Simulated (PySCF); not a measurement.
All of these have the formula C3H5FS. Computed, not measured: TDDFT CAM-B3LYP/def2-SVPD, vertical, gas phase, core orbitals frozen in the response (PySCF 2.14.0, density-fitted response routines). Geometries: PBE0-D3(BJ)/def2-SVP; one conformer of each isolated species. Triplets are in the Tamm–Dancoff approximation.

A. `C1S[C@@]1(F)C`
B. `CC(=S)CF`
C. `CS/C=C\F`
D. `F[C@H]1CCS1`

Lowest singlet levels (six at most, fewer where fewer were computed) with oscillator strengths:

1. 474 nm (f 0.000); 224 nm (f 0.210); 198 nm (f 0.071); 191 nm (f 0.001); 182 nm (f 0.037); 167 nm (f 0.002); T1 2.18 eV
2. 260 nm (f 0.000); 191 nm (f 0.036); 186 nm (f 0.008); 177 nm (f 0.034); 175 nm (f 0.044); 160 nm (f 0.019); T1 4.28 eV
3. 253 nm (f 0.000); 192 nm (f 0.018); 182 nm (f 0.029); 172 nm (f 0.030); 166 nm (f 0.072); 162 nm (f 0.013); T1 4.46 eV
4. 231 nm (f 0.000); 216 nm (f 0.003); 206 nm (f 0.301); 191 nm (f 0.010); 185 nm (f 0.020); 181 nm (f 0.008); T1 3.87 eV

Task: Match each spectrum to its molecule.

Result: 1 = B, 2 = D, 3 = A, 4 = C.
- A: S1 at 4.90 eV, HOMO→LUMO (89%); Löwdin shares by element: HOMO sulfur 75%, carbon 16% or more; LUMO sulfur 53%, carbon 28% or more, hydrogen 6% or more; HOMO -8.33 and LUMO 0.69 eV.
- B: S1 at 2.62 eV, HOMO→LUMO (99%); S1 has the pattern of n→π* at C=S; HOMO -8.08 and LUMO -1.21 eV; point group Cs, 1 of its 6 listed states under f = 0.0005.
- C: S1 at 5.37 eV, HOMO→LUMO (79%), HOMO→LUMO+8 (8%); Löwdin shares by element: HOMO sulfur 46%, carbon 36% or more, fluorine 7%; LUMO carbon 37%, sulfur 34% (atoms not listed hold the other 30%); HOMO -7.49 and LUMO 1.09 eV.
- D: S1 at 4.76 eV, HOMO→LUMO (88%); Löwdin shares by element: HOMO sulfur 71%, carbon 19% or more; LUMO sulfur 58%, carbon 22% or more, hydrogen 4% or more (atoms not listed hold the other 15%); HOMO -8.24 and LUMO 0.61 eV.
A and D have S1 within 0.14 eV of each other; their strongest listed levels stand at 7.46 eV (f 0.072) and 7.09 eV (f 0.044).

Run times: 4 timed runs behind this (TDDFT CAM-B3LYP/def2-SVPD; inputs of 10 atoms) needed 27 to 57 s of wall time each, on one thread (processor not recorded).
